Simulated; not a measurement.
Spectroscopic constants of O2, multiplicity 3 (the spin of the measured ground state).

D_e counts from the fitted minimum to each atom's lowest state at the same level, without counterpoise.

Cores are frozen in the correlated methods.

Programs: an electronic-structure code with Gaussian orbitals. Values without a source in brackets are computed.

```tsv
level	bond energy D_e (kcal/mol)
SVWN5/def2-TZVPP	174.97
PBE/def2-TZVPP	144.05
B97M-V/def2-TZVPP	122.43
PBE0/def2-TZVPP	124.50
CAM-B3LYP/def2-TZVPP	124.55
wB97M-V/def2-TZVPP	123.18
B2PLYP/def2-TZVPP	122.36
CCSD/def2-TZVPP	?
CCSD/aug-cc-pVQZ	?
```

**Question.** Some entries are withheld; supply them.

**Answer.** 
- CCSD/def2-TZVPP, bond energy D_e (kcal/mol): 106.40
- CCSD/aug-cc-pVQZ, bond energy D_e (kcal/mol): 110.12
